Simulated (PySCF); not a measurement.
# CCl3 (SMILES Cl[C](Cl)Cl): levels of theory compared

Aim: a comparison of 6 runs (U-r2SCAN/STO-6G, U-wB97X-V/STO-6G, UPBE0/STO-6G, NEVPT2(3,3)/STO-6G, UCCSDT/STO-6G, FCI/STO-6G) of CCl3. 

The results are computed with PySCF 2.14.0.

8 further runs of the same task are left out: 3 that didn't finish, 5 set aside as unsound or not needed.

### 1 Starting point

The species is CCl3 (4 atoms), meant as a doublet with charge 0. SMILES: `Cl[C](Cl)Cl`. One bond was lengthened or shortened from a relaxed shape.

Bond lengths: Cl1–C2 1.710 Å, C2–Cl3 2.052 Å, C2–Cl4 1.710 Å. Angles: Cl1–C2–Cl3 116.2°, Cl1–C2–Cl4 116.3°, Cl3–C2–Cl4 116.1°.

### 2 The energy at U-r2SCAN/STO-6G (run 1)

File calc.py:

```python
from pyscf import gto, dft

mol = gto.M(
    atom='''
Cl     1.223550    -0.495495     1.320369
C      0.446300    -0.022115    -0.127471
Cl    -1.468980    -0.709130    -0.392060
Cl     0.756790     1.570255    -0.668531
''',
    verbose=4,
    spin=1,
    basis='sto-6g',
    max_memory=1860,
    charge=0,
)

myscf = dft.UKS(mol, xc='r2scan')
myscf.conv_tol = 1e-10
myscf.grids.level = 5
myscf.kernel()
if not myscf.converged:
    myscf = myscf.newton().run(myscf.mo_coeff, myscf.mo_occ)

e_tot = myscf.e_tot
print('Final energy', e_tot)
```

On the command line:

```console
$ OMP_NUM_THREADS=1 python calc.py
```

The program printed:

```text
PySCF version 2.14.0

[... 56 lines left out ...]
WARN: HOMO -0.196534989938772 >= LUMO -0.196534989938771
[... 46 lines left out ...]
converged SCF energy = -1413.74378641683  <S^2> = 0.75505898  2S+1 = 2.0050526
Final energy -1413.7437864168264
```

Run time: 18 s. Hardware: 1 thread of Intel Xeon Platinum 8259CL at 2.50GHz (Skylake/Cascade Lake), shared host; peak memory 0.27 GiB.

### 3 A single-point energy at U-wB97X-V/STO-6G (run 2)

File input.py:

```python
from pyscf import gto, dft

system = gto.M(
    atom=[
    ('Cl', (1.223550, -0.495495, 1.320369)),
    ('C', (0.446300, -0.022115, -0.127471)),
    ('Cl', (-1.468980, -0.709130, -0.392060)),
    ('Cl', (0.756790, 1.570255, -0.668531)),
],
    max_memory=1860,
    spin=1,
    charge=0,
    basis='sto-6g',
    verbose=4,
)

ks = dft.UKS(system, xc='wb97x-v')
ks.conv_tol = 1e-10
ks.grids.level = 5
ks.nlcgrids.level = 1
ks.kernel()
if not ks.converged:
    ks = ks.newton().run(ks.mo_coeff, ks.mo_occ)

e_final = ks.e_tot
print('E(%s) = %.9f' % ('WB97X-V', e_final))
```

On the command line:

```console
$ OMP_NUM_THREADS=1 python input.py
```

The program printed:

```text
PySCF version 2.14.0

[... 64 lines left out ...]
WARN: HOMO -0.164785575524335 >= LUMO -0.164785575524342
[... 58 lines left out ...]
converged SCF energy = -1413.60624530761  <S^2> = 0.75418425  2S+1 = 2.0041799
E(WB97X-V) = -1413.606245308
```

Run time: 82 s. Hardware: 1 thread of Intel Xeon Platinum 8259CL at 2.50GHz (Skylake/Cascade Lake), shared host; peak memory 0.26 GiB.

Runs 3 to 4 aren't shown in full; the table further down has their settings and results.

### 4 A single-point energy at UCCSDT/STO-6G (run 5)

File input.py:

```python
from pyscf import gto, scf, cc

molecule = gto.M(
    atom='''
Cl     2.312174    -0.936350     2.495136
C      0.843385    -0.041791    -0.240885
Cl    -2.775970    -1.340061    -0.740886
Cl     1.430126     2.967352    -1.263340
''',
    max_memory=1860,
    unit='bohr',
    basis='sto-6g',
    spin=1,
    verbose=3,
)

mf = scf.UHF(molecule)
mf.conv_tol = 1e-10
mf.kernel()
if not mf.converged:
    mf = mf.newton().run(mf.mo_coeff, mf.mo_occ)

mycc = cc.CCSDT(mf, frozen=16)
mycc.kernel()
e_final = mycc.e_tot
print('E(%s) = %.9f' % ('CCSDT', e_final))
```

On the command line:

```console
$ OMP_NUM_THREADS=1 python input.py
```

The program printed:

```text
converged SCF energy = -1411.63568185816  <S^2> = 0.82665812  2S+1 = 2.0752427
_make_eris_incore_UCCSDT

WARN: A large `blksize_v_aaa` is being used, which may cause large memory consumption
      for storing contraction intermediates. If memory is sufficient, consider using
      `pyscf.cc.uccsdt_highm.UCCSDT` instead.

WARN: A large `blksize_v_aab` is being used, which may cause large memory consumption
      for storing contraction intermediates. If memory is sufficient, consider using
      `pyscf.cc.uccsdt_highm.UCCSDT` instead.

UCCSDT converged
E(UCCSDT) = -1411.737570384502   E_corr = -0.1018885263432491
E_corr(same-spin) = -0.0125096604880593
E_corr(oppo-spin) = -0.0893788658551899
E(CCSDT) = -1411.737570385
```

Run time: 8.7 s. Hardware: 1 thread of Intel Xeon Platinum 8259CL at 2.50GHz (Skylake/Cascade Lake), shared host; peak memory 0.11 GiB.

### 5 The energy at FCI/STO-6G (run 6)

File job.py:

```python
from pyscf import gto, scf, mcscf

system = gto.M(
    atom='''
Cl     2.312174    -0.936350     2.495136
C      0.843385    -0.041791    -0.240885
Cl    -2.775970    -1.340061    -0.740886
Cl     1.430126     2.967352    -1.263340
''',
    spin=1,
    charge=0,
    basis='sto-6g',
    unit='bohr',
    verbose=3,
    max_memory=1860,
)

myscf = scf.ROHF(system)
myscf.conv_tol = 1e-10
myscf.kernel()
if not myscf.converged:
    myscf = myscf.newton().run(myscf.mo_coeff, myscf.mo_occ)

cas = mcscf.CASCI(myscf, myscf.mo_coeff.shape[-1] - 16, (system.nelec[0] - 16, system.nelec[1] - 16))  # full CI above the frozen core
cas.fix_spin_(ss=0.75)
cas.kernel()
etot = cas.e_tot
print('Final energy', etot)
```

On the command line:

```console
$ OMP_NUM_THREADS=1 python job.py
```

The program printed:

```text
converged SCF energy = -1411.63236486563
CASCI E = -1411.73762646220  E(CI) = -98.7724289375547  S^2 = 0.7500000
Final energy -1411.737626462203
```

It took 31 s on 1 thread of Intel Xeon Platinum 8259CL at 2.50GHz (Skylake/Cascade Lake), shared host; peak memory 0.34 GiB.

### 6 All runs side by side

```csv
run,level,nlc grid,integration grid,energy (Eh),dipole moment (D) of the reference,HOMO energy (eV),LUMO energy (eV),wall time
1,U-r2SCAN/STO-6G,–,5,-1413.743786,1.34,-4.75,-1.84,18 s
2,U-wB97X-V/STO-6G,1,5,-1413.606245,1.19,-8.38,0.98,82 s
3,UPBE0/STO-6G,–,5,-1413.309676,1.25,-5.95,-1.18,14 s
4,"NEVPT2(3,3)/STO-6G",–,–,-1411.720854,1.14,–,–,2.4 s
5,UCCSDT/STO-6G,–,–,-1411.737570,0.93,-9.95,3.21,8.7 s
6,FCI/STO-6G,–,–,-1411.737626,1.14,–,–,31 s
```

### 7 Outcome

```
                                           quantity           value
                                run 6: total energy  -1411.73763 Eh
        run 6: dipole moment (Hartree–Fock density)          1.14 D
run 6: correlation energy (16 core orbitals frozen)      -105.3 mEh
```

**Reading.** Against full CI in this basis: UCCSDT +0.1 mEh. Over runs 1, 2, 3 the dipole moment (its size) runs from 1.19 D (U-wB97X-V/STO-6G) to 1.34 D (U-r2SCAN/STO-6G). Totals of different functionals can't be ranked against each other. In runs 1, 2, 3, 4, 5, 6 the basis is minimal, so the values are rough. All runs together took 2.6 min, the longest 82 s.
